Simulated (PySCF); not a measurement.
Donors bound to Ga(H)3. Isolated molecules, 0 K electronic values unless said otherwise. One relaxed conformer stands for each flexible species; it need not be the lowest. Strings in code marks are SMILES.

Calculation: PBE-D3(BJ)/def2-TZVP // PBE0-D3(BJ)/def2-SVP run with PySCF 2.14.0. 

```json
[
 {"species": "free base NH3", "LUMO (eV)": "–", "dipole moment (D)": "(withheld)", "S1 oscillator strength": "–", "HOMO–LUMO gap (eV)": "6.26"},
 {"species": "free base H2O (`O`)", "LUMO (eV)": "-0.05", "dipole moment (D)": "2.05", "S1 oscillator strength": "–", "HOMO–LUMO gap (eV)": "6.93"},
 {"species": "free base N(CH3)3 (`CN(C)C`)", "LUMO (eV)": "–", "dipole moment (D)": "0.31", "S1 oscillator strength": "0.043", "HOMO–LUMO gap (eV)": "(withheld)"},
 {"species": "adduct with S(CH3)2 ([Ga(H)3(S(CH3)2)])", "LUMO (eV)": "-0.82", "dipole moment (D)": "–", "S1 oscillator strength": "0.005", "HOMO–LUMO gap (eV)": "5.59"}
]
```

Task: Complete the blanks.

Result: 
- free base NH3, dipole moment (D): 1.75
- free base N(CH3)3 (`CN(C)C`), HOMO–LUMO gap (eV): 5.10
